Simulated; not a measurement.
# Scan of SiH₂, triplet

Starting geometry (PBE0/def2-TZVP stationary point for this spin, not checked as a minimum):

```xyz
3

Si    0.0000   -0.0507    0.0000
H     0.0000    0.7069   -1.2784
H     0.0000    0.7069    1.2784
```

From there all distances are scaled together; atoms are numbered as listed. Energies are in kcal/mol, counted from the starting geometry at the same level.

Basis cc-pVDZ. Only valence electrons are correlated (noble-gas cores frozen). Active spaces: valence = (6e, 6o) chosen from the atoms' valence shells.

For open shells CISD and CISDTQ are restricted-active-space CI with the open shells as a complete middle space. Runs in a small pair space aren't shown, since their orbitals change along the scan. A value is left out where its run failed or describes another state than the reference as far as symmetry and spin tell, or, spin-broken singlets apart, can't be checked.

Full CI is exact within this basis and frozen core; it isn't the basis-set limit.

```csv
scale of all distances,full CI,unpaired electrons (full CI),error CISDTQ,error CASSCF (valence space),error NEVPT2 (valence space),error MRCISD (valence space),error MRCISD+Q (valence space)
0.888,15.9,2.02,0.0,1.7,0.7,-0.1,-0.1
1.000,0.0,2.03,0.0,0.0,0.0,0.0,0.0
1.127,9.8,2.04,0.0,-2.0,-0.9,0.1,0.1
1.275,35.0,2.08,0.0,-3.8,-1.7,0.2,0.3
1.483,70.1,2.22,0.1,-4.8,-2.5,0.3,0.3
1.758,99.4,2.65,0.1,-4.8,-3.2,-0.1,-0.3
1.974,111.3,3.18,0.1,-5.0,-3.5,-0.5,-0.8
2.408,119.9,3.95,0.0,–,–,–,–
```

Unpaired electrons are Σ n²(2−n)² over natural occupations. Errors are those of relative energies. In total energy the starting point itself misses full CI by: CISDTQ 0.0, CASSCF (valence space) 42.7, NEVPT2 (valence space) 13.4, MRCISD (valence space) 1.8, MRCISD+Q (valence space) 0.1 kcal/mol.

Spread of the error over the points with a reference, to 2.408 (largest less smallest): CISDTQ 0.1, MRCISD (valence space) 0.8 (7 of 8 points), MRCISD+Q (valence space) 1.1 (7 of 8 points), NEVPT2 (valence space) 4.2 (7 of 8 points), CASSCF (valence space) 6.7 (7 of 8 points) kcal/mol.

Going outwards, the relative energy of NEVPT2 (valence space) first misses by more than 1.0 kcal/mol at 1.275.

Timing: 168 timed runs behind this (inputs of 3 atoms) took 0.18 to 26 s of wall time each (median 0.99 s), on one thread of Arm Neoverse V2. For example: PBE0/cc-pVDZ (8 runs), 0.39 to 4.5 s each; PBE/cc-pVDZ (8 runs), 0.36 to 5.5 s each. Launch command: `dft run in.yaml --threads 1 --pin off --events-out ev --progress --plain --max-ram 2393MiB`. The times give a sense of scale, and aren't a controlled comparison. The hosts were shared with other jobs. The program was a development build.
